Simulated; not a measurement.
Saddle search on C2H6FO (charge -1), closed shell by partitioned rational-function steps on PBE0-D4/def2-TZVPD gradients, from this start:

F1  (-0.247, -1.862, -1.032)
C2  (-0.322, -0.435, 0.038)
C3  (0.815, 0.302, -0.601)
O4  (-0.647, 1.068, 1.370)
H5  (-1.343, -0.254, -0.270)
H6  (-0.137, -1.052, 0.908)
H7  (1.127, 1.134, 0.044)
H8  (1.652, -0.392, -0.762)
H9  (0.514, 0.697, -1.582)
H10  (-1.412, 0.794, 1.887)
(Å)

| step | energy less the last (meV) | largest force (eV/Å) | curvature followed (eV/Å²) |
| --- | --- | --- | --- |
| 1 | 6.6 | 0.271 | -4.97 |
| 2 | 1.2 | 0.061 | -5.47 |
| 3 | 0.8 | 0.051 | -5.53 |
| 4 | 0.4 | 0.041 | -5.46 |
| 5 | 0.3 | 0.028 | -5.52 |
| 6 | 0.2 | 0.025 | -5.51 |
| 7 | 0.1 | 0.012 | -5.53 |
| 8 | 0.0 | 0.017 | -5.52 |
| 9 | 0.0 | 0.009 | -5.56 |

The search ended at:

F1  (-0.287, -1.824, -1.074)
C2  (-0.333, -0.419, 0.034)
C3  (0.812, 0.302, -0.601)
O4  (-0.611, 1.044, 1.410)
H5  (-1.342, -0.206, -0.266)
H6  (-0.162, -1.062, 0.877)
H7  (1.038, 1.210, -0.041)
H8  (1.689, -0.349, -0.627)
H9  (0.565, 0.559, -1.634)
H10  (-1.369, 0.743, 1.921)
(Å)

The run behind this (10 atoms in its input) took 13 s on 4 threads of virtual AMD Turin. Launch command: `dft run in.yaml --threads 4 --pin off --events-out ev --progress --plain --max-ram 9574MiB`. The host was shared with other jobs. The program was a development build.
